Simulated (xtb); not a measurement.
HLi, charge -1, doublet, at the geometry of the source list, whose Li–H bond is much shorter than that of real LiH (GFN-xTB shapes and energies of metal compounds can be far from the true ones) (a state made from the parent by changing its charge; the spin is typed, not shown lowest).

xtb was given this input:
```
$ xtb mol.xyz --gfn 1 --chrg -1 --uhf 1 --gbsa water --json

# file mol.xyz
2

Li     0.38270000     0.11610000    -0.55960000
H     -0.38270000    -0.11610000     0.55960000
```

Question: What does this run give for the Mulliken partial charges in atom order, and for the total energy?

Answer: 
The partial charges in atom order is Li1 -0.83, H2 -0.17 and the total energy comes out as -1.1460 Eh. GFN1-xTB puts most of the negative charge on Li here. H is the more electronegative atom, but the bonding orbital is already full, and the added electron goes into an orbital mainly on Li. The sign on Li is thus no proof of a fault, though the size of Mulliken charges depends on the method and basis.
